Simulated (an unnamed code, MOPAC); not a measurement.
Bonds to the group Y in adamantane-like cage (HSn)3(YSn)O6. Gas-phase values, no solvent. Each species was relaxed from one start; no search for lower structures was made at this level. In the def2 sets, heavy atoms carry core potentials. Strings in code marks are SMILES.

Quantity: electronic energy of homolysis of the metal–ligand bond (relaxed doublet parts, no counterpoise, zero-point or spin–orbit term), in eV. Semi-empirical values (MOPAC) are differences of heats of formation. In def2-SVP and cc-pVDZ the basis set superposition error makes bonds too strong.

Level 1: CAM-B3LYP-D3(BJ)/def2-SVP // B3LYP-D3(BJ)/def2-SVP (unnamed code)
Level 2: PBE-D3(BJ)/def2-SVP // B3LYP-D3(BJ)/def2-SVP (unnamed code)
Level 3: PM6 // B3LYP-D3(BJ)/def2-SVP (MOPAC)
Level 4: PM7 // B3LYP-D3(BJ)/def2-SVP (MOPAC)

```json
[
 {"species": "vinyl: adamantane-like cage (HSn)3(vinylSn)O6", "level 1": "3.40", "level 2": "3.25", "level 3": "2.70", "level 4": "2.02"},
 {"species": "trifluoromethyl: adamantane-like cage (HSn)3(trifluoromethylSn)O6", "level 1": "2.67", "level 2": "2.57", "level 3": "2.49", "level 4": "2.06"},
 {"species": "isopropyl: adamantane-like cage (HSn)3(isopropylSn)O6", "level 1": "2.82", "level 2": "2.72", "level 3": "1.88", "level 4": "0.82"}
]
```
